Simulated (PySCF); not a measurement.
Species: C₅H₉N (charge +1 and doublet state).
SMILES with atom numbers: `[CH3:1][CH2:2][N+:3]1[CH:4]=[CH:5][CH2:6]1` (hydrogens: H7, H8, H9 on C1; H10, H11 on C2; H12 on C4; H13 on C5; H14, H15 on C6)

Structure used (GFN2-xTB), in Å, numbered top down from 1:
```
atom  x, y, z in Å
C1     2.060   -0.347   -0.339
C2     0.949    0.663   -0.542
N3    -0.328    0.144   -0.261
C4    -0.821   -1.053    0.095
C5    -2.130   -0.615    0.159
C6    -1.666    0.762   -0.235
H7     1.939   -1.203   -0.999
H8     3.018    0.115   -0.559
H9     2.083   -0.701    0.690
H10    0.955    1.041   -1.579
H11    1.108    1.557    0.083
H12   -0.297   -1.978    0.253
H13   -3.082   -1.045    0.390
H14   -2.010    1.127   -1.204
H15   -1.783    1.541    0.519
```

The hyperfine couplings belong to this conformer and change with its torsions.

Theory: UKS B3LYP, pcH-1 on C H N, non-relativistic, mean-field spin-orbit, GIAO in PySCF. The structure is a single GFN2-xTB conformer in the gas phase; no vibrational or solvent corrections. The geometry wasn't refined by DFT: couplings that depend on bond lengths, twists or pyramidal angles can differ widely from those at the functional's own minimum, by a factor of two or more for some ions and for spin on atoms past the first row. Stability of the SCF solution: not tested.

(1) What is the g tensor, term by term?

(2) What are the electron Larmor frequencies g μB B/h along the three axes at 350 mT?

(3) How much does each term add to the isotropic shift?

(4) What effective moment and Curie constant follow for a powder?

(5) In a frozen sample, at which fields do the three g values resonate at 9.5, 34, 94 and 263 GHz (hyperfine left aside), and which band first spreads them over more than twice a line width of 0.5 mT?

Answers

(1) 
| Δg (ppm) | 1 | 2 | 3 |
| --- | --- | --- | --- |
| relativistic mass correction | -187 | -187 | -187 |
| gauge correction | 1 | 39 | 25 |
| orbital Zeeman/spin–orbit | -19 | 792 | 1547 |
| total | -205 | 644 | 1385 |

So g = 2.00211, 2.00296, 2.00370 and g_iso = 2.00293; the tensor is rhombic: the two nearest values differ by 47 % of g3 − g1. Axes: g2 points within 3° of the N3–C4 bond and g3 points within 1° of the N3–C6 bond.

(2) 9.8077, 9.8119, 9.8155 GHz for g1, g2 and g3, a range of 7.8 MHz.

(3) The orbital-Zeeman/spin–orbit term 773, the mass correction -187 and the gauge correction 22 ppm, for a total of 608 ppm. The orbital-Zeeman/spin–orbit term is the largest in size. The mass correction is the same along every axis, so the anisotropy comes from the other two: their spans along these axes are 39 (gauge) and 1565 ppm (orbital Zeeman/spin–orbit).

(4) With the mean of g² = 4.0117 and S(S+1) = 0.75: μ_eff = √(⟨g²⟩S(S+1)) = 1.735 μB and χT = 0.12505·⟨g²⟩·S(S+1) = 0.376 cm³ K/mol (cgs; spin-Hamiltonian part alone).

(5) 
```json
{"band": "X", "GHz": "9.5", "B(g3) mT": "338.75", "B(g2) mT": "338.87", "B(g1) mT": "339.02", "spread mT": "0.27"}
{"band": "Q", "GHz": "34.0", "B(g3) mT": "1212.37", "B(g2) mT": "1212.81", "B(g1) mT": "1213.33", "spread mT": "0.96"}
{"band": "W", "GHz": "94.0", "B(g3) mT": "3351.84", "B(g2) mT": "3353.07", "B(g1) mT": "3354.50", "spread mT": "2.66"}
{"band": "J", "GHz": "263.0", "B(g3) mT": "9378.01", "B(g2) mT": "9381.48", "B(g1) mT": "9385.45", "spread mT": "7.45"}
```

The spread grows in proportion to the frequency. W band is the first where it exceeds 1.0 mT.

The largest Mulliken spin populations are on C5 (+0.67), N3 (+0.46) and C4 (-0.11). The angles at C5 add up to 360.0°, so it is planar; its axial dipolar tensor and the negative coupling of its proton fit spin in a p orbital normal to that plane.

The HOMO–LUMO gaps are 6.34 eV among the α and 4.99 eV among the β orbitals.

The SMILES draws the unpaired electron on N3; the largest computed Mulliken spin population is on C5 (0.67 against 0.46).

Cost: the PySCF run behind this (15 atoms in its input) took 38 s (wall time) on one thread of Arm Neoverse V1, with a peak memory of 0.95 GiB. The host was shared with other jobs, which can slow a run.
